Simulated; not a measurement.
A run for the program: R-CCSD(T)/aug-cc-pVDZ on CH7NO (a complex), monomers drawn apart or pushed together.

Input:
```yaml
crystal:
  periodic: [false, false, false]
  atoms:
    - {symbol: O, position_ang: [0.03629895, 0.48707082, 0.46075964]}
    - {symbol: H, position_ang: [-0.30128015, 0.52749047, 1.38019827]}
    - {symbol: H, position_ang: [-0.52079858, -0.15249446, 0.00807339]}
    - {symbol: C, position_ang: [0.32310421, -0.46418298, 4.58397267]}
    - {symbol: N, position_ang: [-0.61172221, 0.52297165, 4.03244022]}
    - {symbol: H, position_ang: [1.30678067, -0.30433399, 4.14307452]}
    - {symbol: H, position_ang: [-0.00372926, -1.46385561, 4.29666235]}
    - {symbol: H, position_ang: [0.41995791, -0.43371066, 5.67509281]}
    - {symbol: H, position_ang: [-0.33182186, 1.46430254, 4.28281180]}
    - {symbol: H, position_ang: [-1.54617872, 0.38431965, 4.39819355]}
basis:
  gaussian:
    orbitals: aug-cc-pVDZ
magnetization: {spin_polarized: false}
correlation: {method: ccsd_t, electrons: outside_noble_gas}
scf: {lower_state_search: off}
```

The head of its log:

```
WARN dft: RAYON_NUM_THREADS=1 ignored (pool sized by the plan → 1); use --threads N
Functional definition: HF
these checks for a lower state are left out or cut short: stability, starts, cluster_reference, orbital_swaps, neighbouring_geometries, increment
integrals: 0.29 GiB planned
1270 factors; integrals over basis functions are off by at most 8.6e-4 eV
mean field: 0.29 GiB planned
mean field evaluation 1: about -4656.5745 eV, gradient 4.5e1 eV
mean field evaluation 2: about -4656.5741 eV, gradient 4.5e1 eV
mean field evaluation 4: about -4660.6468 eV, gradient 3.1e0 eV
mean field evaluation 8: about -4660.6797 eV, gradient 2.6e-4 eV
mean field -4660.67966446 eV, -171.2768185467 hartree, gradient 9.1e-7 eV, S^2 0.000000; 0 other end points of the search recorded, 0 dependent functions left out
3 core orbitals not correlated
reference -4660.67966446 eV, -171.2768185467 hartree; 11, 11 occupied and 118, 118 virtual orbitals, 1270 factors
```

### Question
What total energy does the run end on?

### Answer
-171.8945 hartree (reference determinant -171.2768, T1 diagnostic 0.011).
